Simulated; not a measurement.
Two isomers of C6H10: A = `CC1C=CCC1`, B = `CC1CC=CC1`.

Isolated molecules relaxed with PBE0-D4/def2-TZVP; ΔE leaves out vibrations. CCSD(T)/CBS adds triple-zeta CCSD(T) − MP2 to the extrapolated MP2 energy (def2 sets, frozen cores). Functionals use def2-TZVPP. B3LYP here is the variant with VWN-RPA as its local correlation; programs differ in this.

(1) Which isomer does CCSD(T)/CBS put lower? Give the gap. (Estimate.)

(2) Give E(B) − E(A) in kJ/mol with LDA (SPW92), CCSD(T)/def2-TZVPP, BLYP-D4, r2SCAN-D4, CCSD(T)/def2-SVP, B3LYP-D4, HF/def2-TZVPP. (An estimate is asked.)

(3) Does the order hold for the free energy at 298.15 K (harmonic terms from PBE0-D4)? (Estimate.)

Largest T1 diagnostic: 0.010.

Answers

(1) Computed: B, by 0.4 kJ/mol. So small a gap doesn't settle the order.

(2) The calculation gave: LDA (SPW92) -2.1, CCSD(T)/def2-TZVPP -0.3, BLYP-D4 -0.1, r2SCAN-D4 -1.1, CCSD(T)/def2-SVP -1.3, B3LYP-D4 -0.5, HF/def2-TZVPP -1.3. None reverses the order clearly.

(3) Computed: Too close to call: G(B) − G(A) = -0.7 kJ/mol.

Leaving LDA and LC-ωPBE aside and taking each functional with its dispersion term where it has one, the values, not all of them listed here, spread over 1.4 kJ/mol, from B97M-V to BLYP-D4.

Wall-clock times of runs on species here (16 atoms): BLYP-D4/def2-TZVPP single point (2 runs), 1.6 to 2.2 s each; PBE0-D4/def2-TZVP vibrational analysis (2 runs), 90 s to 1.8 min each. They ran on one NVIDIA H100 GPU, with 2 threads of AMD EPYC 7R13. The hosts and some GPUs were shared, and the program was a development build.
